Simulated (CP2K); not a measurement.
**PM6 run of C2H3Al (ethynylalumane)**

What is the vertical singlet–triplet gap of C2H3Al (ethynylalumane) at PM6? 

The results are computed with CP2K 2026.2.

7 further runs of the same task are left out: 6 that didn't finish, 1 set aside as unsound or not needed. Runs told in other sessions of the task aren't counted.

## Step 1: The structure to begin with

C2H3Al: 6 atoms, total charge 0, spin state singlet. As SMILES, `C#[C][AlH2]`. The coordinates come from a PBE0-D4/def2-TZVP relaxation.

Bond lengths: C1–C2 1.212 Å, C2–Al3 1.905 Å, C1–H4 1.066 Å, Al3–H5 1.580 Å, Al3–H6 1.580 Å. Angles: C1–C2–Al3 179.9°, C2–C1–H4 180.0°, C2–Al3–H5 118.8°, C2–Al3–H6 118.8°, H5–Al3–H6 122.4°.

## Step 2: The energy at PM6

Input file molecule.pdb:

```
HETATM    1 C    MOL A   1      -0.793  -1.638  -0.298  1.00  0.00           C
HETATM    2 C    MOL A   1      -0.266  -0.564  -0.106  1.00  0.00           C
HETATM    3 Al   MOL A   1       0.565   1.124   0.195  1.00  0.00          AL
HETATM    4 H    MOL A   1      -1.257  -2.583  -0.467  1.00  0.00           H
HETATM    5 H    MOL A   1       1.357   1.805  -0.990  1.00  0.00           H
HETATM    6 H    MOL A   1       0.437   1.792   1.621  1.00  0.00           H
END
```

Input file gas.inp:

```
&GLOBAL
   PROJECT_NAME gas
   RUN_TYPE ENERGY
   PRINT_LEVEL MEDIUM
&END GLOBAL
&FORCE_EVAL
   METHOD Quickstep
   &DFT
      &QS
         METHOD PM6
         EPS_DEFAULT 1.0E-10
         &SE
            &COULOMB
               CUTOFF [angstrom] 50
               RC_RANGE [angstrom] 0
            &END COULOMB
            &EXCHANGE
               CUTOFF [angstrom] 50
               RC_RANGE [angstrom] 0
            &END EXCHANGE
         &END SE
      &END QS
      &POISSON
         PERIODIC NONE
         POISSON_SOLVER ANALYTIC
      &END POISSON
      &SCF
         SCF_GUESS ATOMIC
         EPS_SCF 1.0E-07
         MAX_SCF 100
         ADDED_MOS 2
         &DIAGONALIZATION
            ALGORITHM STANDARD
         &END DIAGONALIZATION
         &MIXING
            METHOD DIRECT_P_MIXING
            ALPHA 0.4
         &END MIXING
      &END SCF
      &PRINT
         &MOMENTS
            PERIODIC F
            REFERENCE COM
            MAX_MOMENT 1
         &END MOMENTS
         &MO ON
            ENERGIES T
            OCCUPATION_NUMBERS T
            NDIGITS 6
            &EACH
               QS_SCF 0
            &END EACH
            ADD_LAST NUMERIC
         &END MO
         &HIRSHFELD OFF
         &END HIRSHFELD
      &END PRINT
   &END DFT
   &SUBSYS
      &CELL
         ABC 14.6 16.4 14.6
         PERIODIC NONE
      &END CELL
      &TOPOLOGY
         COORD_FILE_NAME molecule.pdb
         COORD_FILE_FORMAT PDB
         CONN_FILE_FORMAT OFF
         &CENTER_COORDINATES
         &END CENTER_COORDINATES
      &END TOPOLOGY
   &END SUBSYS
&END FORCE_EVAL
```

The run is started by

```
$ OMP_NUM_THREADS=1 cp2k.psmp -i gas.inp > gas.out 2>&1
```

Standard output:

```text
CP2K| version string:                                       CP2K version 2026.2
[...]
 GLOBAL| Method name                                                        CP2K
[...]
 GLOBAL| Run type                                                         ENERGY
[...]
                             - Atoms:                                          6
[...]
                             - Spherical basis functions:                     20
[...]
 Number of electrons:                                                         14
[...]
     1 P_Mix/Diag. 0.40E+00    0.0     0.94759976        -8.2183575792 -8.22E+00
[...]
    20 DIIS/Diag.  0.60E-07    0.0     0.00000007       -12.2255186550 -2.66E-14
  *** SCF run converged in    20 steps ***
  Core-core repulsion energy [eV]:                            477.72808961345891
  Core Hamiltonian energy [eV]:                              -527.97187199442146
  Two-electron integral energy [eV]:                         -564.85899716969357
  Electronic energy [eV]:                                    -810.40137057926825
  Total energy [eV]:                                         -332.67328096580934
  Atomic reference energy [eV]:                               337.25212288577706
  Heat of formation [kcal/mol]:                               105.59061147604422
[...]
 SE_DIPOLE| Moment [Debye]         -0.24996781      -0.50459063      -0.08897229
 SE_DIPOLE| Derivative [a.u.]       0.00000000       0.00000000       0.00000000
 ENERGY| Total FORCE_EVAL ( QS ) energy [hartree]            -12.225518654967459
[...]
```

Wall time 0.22 s (1 thread of Arm Neoverse V2, shared host).

## Step 3: The triplet at the same level

molecule.pdb is that of step 2.

Input file gas.inp:

```
&global
    project gas
    run_type ENERGY
    print_level MEDIUM
&end global

&force_eval
    method QS
    &dft
        multiplicity 3
        unrestricted_kohn_sham T
        &qs
            method PM6
            eps_default 1.0E-10
            &se
                &coulomb
                    cutoff [angstrom] 50
                    rc_range [angstrom] 0
                &end coulomb
                &exchange
                    cutoff [angstrom] 50
                    rc_range [angstrom] 0
                &end exchange
            &end se
        &end qs
        &poisson
            periodic NONE
            poisson_solver ANALYTIC
        &end poisson
        &scf
            scf_guess ATOMIC
            eps_scf 1.0E-07
            max_scf 100
            added_mos 2
            &diagonalization
                algorithm STANDARD
            &end diagonalization
            &mixing
                method DIRECT_P_MIXING
                alpha 0.4
            &end mixing
        &end scf
        &print
            &moments
                periodic F
                reference COM
                max_moment 1
            &end moments
            &mo ON
                energies T
                occupation_numbers T
                ndigits 6
                &each
                    qs_scf 0
                &end each
                add_last NUMERIC
            &end mo
            &hirshfeld OFF
            &end hirshfeld
        &end print
    &end dft
    &subsys
        &cell
            abc 14.6 16.4 14.6
            periodic NONE
        &end cell
        &topology
            coord_file_name molecule.pdb
            coord_file_format PDB
            conn_file_format OFF
            &center_coordinates
            &end center_coordinates
        &end topology
    &end subsys
&end force_eval
```

The run is started by

```
$ OMP_NUM_THREADS=1 cp2k.psmp gas.inp > gas.out
```

Standard output:

```text
CP2K| version string:                                       CP2K version 2026.2
[...]
 GLOBAL| Method name                                                        CP2K
[...]
 GLOBAL| Run type                                                         ENERGY
[...]
                             - Atoms:                                          6
[...]
                             - Spherical basis functions:                     20
[...]
 Number of electrons:                                                          8
[...]
     1 P_Mix/Diag. 0.40E+00    0.0     0.43865449        -8.2183575792 -8.22E+00
[...]
    46 DIIS/Diag.  0.33E-07    0.0     0.00000007       -12.0746561125  1.16E-09
  *** SCF run converged in    46 steps ***
  Core-core repulsion energy [eV]:                            477.72808961345891
  Core Hamiltonian energy [eV]:                              -522.65668020413113
  Two-electron integral energy [eV]:                         -567.27902364565534
  Electronic energy [eV]:                                    -806.29619202695869
  Total energy [eV]:                                         -328.56810241349984
  Atomic reference energy [eV]:                               337.25212288577706
  Heat of formation [kcal/mol]:                               200.25828534056564
[...]
 SE_DIPOLE| Moment [Debye]          0.10771194       0.22240162       0.03991336
 SE_DIPOLE| Derivative [a.u.]       0.00000000       0.00000000       0.00000000
 ENERGY| Total FORCE_EVAL ( QS ) energy [hartree]            -12.074656112512809
[...]
```

It took 0.28 s on 1 thread of Arm Neoverse V2, shared host.

## Step 4: Results

Level: PM6.

| quantity | value |
| --- | --- |
| singlet: total energy | -12.22552 Eh |
| singlet: dipole moment | 0.57 D |
| singlet: HOMO energy | -10.73 eV |
| singlet: LUMO energy | 0.33 eV |
| singlet: HOMO–LUMO gap | 11.07 eV |
| singlet: heat of formation | 105.6 kcal/mol |
| triplet: total energy | -12.07466 Eh |
| triplet: dipole moment | 0.25 D |
| triplet: HOMO energy (highest over α and β) | -6.70 eV |
| triplet: LUMO energy (lowest over α and β) | -2.58 eV |
| triplet: heat of formation | 200.3 kcal/mol |
| vertical energy of the triplet above the singlet | 4.105 eV |

At this shape the triplet lies 4.11 eV (95 kcal/mol) above the singlet.
